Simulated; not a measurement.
C2H2FN, SMILES `FC1C=N1` at its PBE0-D4/def2-TZVP geometry, where that method's forces vanish. Charge 0, multiplicity 1.

```xyz
6

F     0.0066   -1.0534    1.3106
C     0.4248   -0.2463    0.2979
C    -0.5337    0.3121   -0.5871
N    -0.1201    1.1170    0.2899
H     1.4747   -0.4127    0.0846
H    -1.2522    0.2834   -1.3959
```

(1) What forces (eV/Å) does B3LYP-D4/def2-TZVPP give on these atoms? (Best estimate.)

Results:

(1) The calculation gave: 
```
F1  -0.115 -0.267  0.317
C2   0.377 -0.069 -0.238
C3  -0.146  0.025 -0.175
N4  -0.088  0.306  0.025
H5  -0.068  0.004  0.021
H6   0.039  0.001  0.049
```

B3LYP here is the variant with VWN-RPA as its local correlation; programs differ in this.

Wall time of a run on this molecule: PBE0-D4/def2-TZVP vibrational analysis, 44 s. It ran on 2 threads of Arm Neoverse V1. Shared host; development build.
